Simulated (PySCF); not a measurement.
# One shape, several levels: SiH2Cl2 (SiCl2H2)

We compute a comparison of 6 runs (B2PLYP/STO-3G, M06-2X/STO-3G, wB97X-V/STO-3G, CCSDT(Q)/STO-3G, NEVPT2(2,2)/STO-3G, QCISD(T)/STO-3G) of SiH2Cl2 (SiCl2H2). 

Program for the calculation: PySCF 2.14.0.

5 further runs of the same task are left out: 5 set aside as unsound or not needed.

### 1 The molecule

The species is SiH2Cl2 (5 atoms), meant as a singlet with charge 0. SMILES: `[H][Si]([H])(Cl)Cl`. Geometry: relaxed at GFN2-xTB.

Bond lengths: Si1–Cl2 2.009 Å, Si1–Cl3 2.010 Å, Si1–H4 1.455 Å, Si1–H5 1.455 Å. Angles: Cl2–Si1–Cl3 109.6°, Cl2–Si1–H4 108.7°, Cl2–Si1–H5 108.7°, Cl3–Si1–H4 108.7°, Cl3–Si1–H5 108.7°, H4–Si1–H5 112.4°.

### 2 A single-point energy at B2PLYP/STO-3G (run 1)

Contents of mol.xyz:

```xyz
5

Si    -0.114410     0.000100    -0.080100
Cl    -0.106910    -0.020950     1.929170
Cl     1.776060     0.014740    -0.761640
H     -0.781060     1.211900    -0.531030
H     -0.773670    -1.205780    -0.556400
```

Contents of calc.py:

```python
# SiCl2H2
from pyscf import gto, dft, mp

molecule = gto.Mole()
molecule.atom = 'mol.xyz'
molecule.charge = 0
molecule.basis = 'sto-3g'
molecule.max_memory = 1860
molecule.verbose = 3
molecule.build()

myscf = dft.RKS(molecule)
myscf.xc = '0.53*HF + 0.47*B88, 0.73*LYP'
myscf.grids.level = 5
myscf.conv_tol = 1e-10
myscf.kernel()
if not myscf.converged:
    myscf = myscf.newton().run(myscf.mo_coeff, myscf.mo_occ)

pt = mp.MP2(myscf, frozen=15).run()
e_final = myscf.e_tot + 0.27 * pt.e_corr
print('PT2 part  %.8f' % (0.27 * pt.e_corr))
print('E(%s) = %.9f' % ('B2PLYP', e_final))
```

On the command line:

```sh
$ OMP_NUM_THREADS=1 python calc.py
```

The program printed:

```text
converged SCF energy = -1197.30983346557
E(RMP2) = -1197.36800661138  E_corr = -0.0581731458074861
E(SCS-RMP2) = -1197.37526588045  E_corr = -0.0654324148812471
PT2 part  -0.01570675
E(B2PLYP) = -1197.325540215
```

Wall time 3.9 s (1 thread of Arm Neoverse V1, shared host); peak memory 0.24 GiB.

### 3 The energy at M06-2X/STO-3G (run 2)

Contents of job.py:

```python
from pyscf import gto, dft

molecule = gto.M(
    atom='''
Si    -0.216204     0.000189    -0.151367
Cl    -0.202031    -0.039590     3.645603
Cl     3.356267     0.027855    -1.439291
H     -1.475989     2.290159    -1.003501
H     -1.462024    -2.278594    -1.051444
''',
    basis='sto-3g',
    unit='bohr',
    spin=0,
    max_memory=1860,
    verbose=3,
)

calc0 = dft.RKS(molecule)
calc0.xc = 'm06-2x'
calc0.grids.level = 5
calc0.conv_tol = 1e-10
calc0.kernel()
if not calc0.converged:
    calc0 = calc0.newton().run(calc0.mo_coeff, calc0.mo_occ)

e_tot = calc0.e_tot
print(f'total energy: {e_tot:.8f} hartree')
```

On the command line:

```sh
$ OMP_NUM_THREADS=1 python job.py
```

The program printed:

```text
converged SCF energy = -1197.84947182142
total energy: -1197.84947182 hartree
```

Run time: 5.1 s. Hardware: 1 thread of Arm Neoverse V1, shared host; peak memory 0.24 GiB.

Runs 3 to 5 aren't shown in full; the table further down has their settings and results.

### 4 The energy at QCISD(T)/STO-3G (run 6)

Contents of job.py:

```python
# SiCl2H2
from pyscf import gto, cc

system = gto.M(
    atom='''
Si      -0.114410       0.000100      -0.080100
Cl      -0.106910      -0.020950       1.929170
Cl       1.776060       0.014740      -0.761640
H       -0.781060       1.211900      -0.531030
H       -0.773670      -1.205780      -0.556400
''',
    spin=0,
    max_memory=1860,
    basis='sto-3g',
    verbose=3,
)

hf = system.RHF()
hf.conv_tol = 1e-10
hf.kernel()
if not hf.converged:
    hf = hf.newton().run(hf.mo_coeff, hf.mo_occ)

mycc = cc.QCISD(hf, frozen=15)
mycc.kernel()
e_t = mycc.qcisd_t()
e_tot = mycc.e_tot + e_t
print(f'total energy: {e_tot:.8f} hartree')
```

On the command line:

```sh
$ OMP_NUM_THREADS=1 python job.py
```

The program printed:

```text
converged SCF energy = -1196.02648591279
E(QCISD) = -1196.087458403493  E_corr = -0.06097249069972706
QCISD(T) correction = -0.000796488657139409
total energy: -1196.08825489 hartree
```

Wall time 0.95 s (1 thread of Arm Neoverse V1, shared host); peak memory 0.12 GiB.

### 5 The series

```tsv
run	level	frozen core orbitals	nlc grid	energy (Eh)	dipole moment (D) of the reference	HOMO energy (eV)	LUMO energy (eV)	wall time
1	B2PLYP/STO-3G	15	–	-1197.325540	2.70	-8.54	5.47	3.9 s
2	M06-2X/STO-3G	–	–	-1197.849472	2.65	-8.57	4.60	5.1 s
3	wB97X-V/STO-3G	–	1	-1197.668129	2.70	-9.72	6.14	23 s
4	CCSDT(Q)/STO-3G	15	–	-1196.088422	2.89	-10.75	8.53	3.6 s
5	NEVPT2(2,2)/STO-3G	–	–	-1196.077979	2.89	-10.75	8.53	1.2 s
6	QCISD(T)/STO-3G	15	–	-1196.088255	2.89	-10.75	8.53	0.95 s
```

### 6 Results

| quantity | value |
| --- | --- |
| run 6: total energy | -1196.08825 Eh |
| run 6: dipole moment (Hartree–Fock density) | 2.89 D |
| run 6: HOMO energy (Hartree–Fock orbitals) | -10.75 eV |
| run 6: LUMO energy (Hartree–Fock orbitals) | 8.53 eV |
| run 6: HOMO–LUMO gap (Hartree–Fock orbitals) | 19.27 eV |
| run 6: correlation energy (15 core orbitals frozen) | -61.8 mEh |
| run 6: (T) correction | -0.80 mEh |
| run 6: T1 diagnostic | 0.005 |

**Reading.** Over runs 1, 2, 3 the dipole moment (its size) runs from 2.65 D (M06-2X/STO-3G) to 2.70 D (wB97X-V/STO-3G). Over runs 1, 2, 3 the HOMO–LUMO gap runs from 13.17 eV (M06-2X/STO-3G) to 15.86 eV (wB97X-V/STO-3G). Totals of different functionals can't be ranked against each other. In runs 1, 2, 3, 4, 5, 6 the basis is minimal, so the values are rough. All runs together took 38 s, the longest 23 s.
